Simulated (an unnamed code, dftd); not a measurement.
Species: CS, charge 0, singlet. CS (methanidylidynesulfanium, SMILES [C-]#[S+]).
B3LYP-D3(BJ)/def2-TZVP minimum from the unnamed code:
```
C
S 1 1.5320
```

Wanted: atomisation energy (electronic, to ground-state atoms), in kJ/mol. UHF or UKS for unpaired electrons; spin-orbit terms are left out. Cores are frozen in correlated methods. Rows without X2C or -DK are non-relativistic. CBS(X,Y): correlation extrapolated as X^-3, Hartree-Fock from the larger set (Q,5: extrapolated as (X+1)exp(-9√X)). A bracket is a step between two methods taken in the basis named. The functionals are non-relativistic, so their misses hold any scalar relativity. Double hybrids freeze cores in their MP2 part. 'core' is core correlation in cc-pwCVTZ (1s frozen past Ne), 'X2C' scalar relativity in cc-pVTZ-DK, both at CCSD(T). The T1 diagnostic of CS ([C-]#[S+], singlet) reaches 0.025 in the sets run.

Compared with CCSD(T)/CBS(cc-pV(Q+d)Z,cc-pV(5+d)Z) + [CCSDT(Q) - CCSD(T)]/cc-pV(5+d)Z + [CCSDTQ - CCSDT(Q)]/cc-pV(D+d)Z + core + X2C (unnamed code): 720.0 kJ/mol.

Costs are rough ratios of core time, to one figure, on one kind of shared machine, summed over the single points of the molecules; atoms, geometries and frequencies are left out. The first row took roughly 1 core seconds; short runs hold start-up time.

| level | program | cost relative to the first row |
|---|---|---|
| B3LYP-D4/def2-TZVPD | unnamed code + dftd4 | 1 |
| CAM-B3LYP-D4/def2-TZVPD | unnamed code + dftd4 | 1 |
| B2PLYP-D3(BJ)/def2-TZVPD | unnamed code + dftd3 | 2 |
| CCSD(T)/cc-pV(Q+d)Z | unnamed code | 7 |
| CCSD(T)/cc-pV(5+d)Z | unnamed code | 20 |
| CCSDTQ/cc-pV(D+d)Z | unnamed code | 100 |
| CCSDT(Q)/cc-pV(Q+d)Z | unnamed code | 400 |

Task: Among the rows that cost no more than CCSD(T)/cc-pV(Q+d)Z, which comes nearest?

Result: B2PLYP-D3(BJ)/def2-TZVPD.
```tsv
level	difference (kJ/mol)
B3LYP-D4/def2-TZVPD	-20.1
CAM-B3LYP-D4/def2-TZVPD	-32.4
B2PLYP-D3(BJ)/def2-TZVPD	-12.2
CCSD(T)/cc-pV(Q+d)Z	-18.7
CCSD(T)/cc-pV(5+d)Z	-11.7
CCSDTQ/cc-pV(D+d)Z	-68.6
CCSDT(Q)/cc-pV(Q+d)Z	-16.5
```
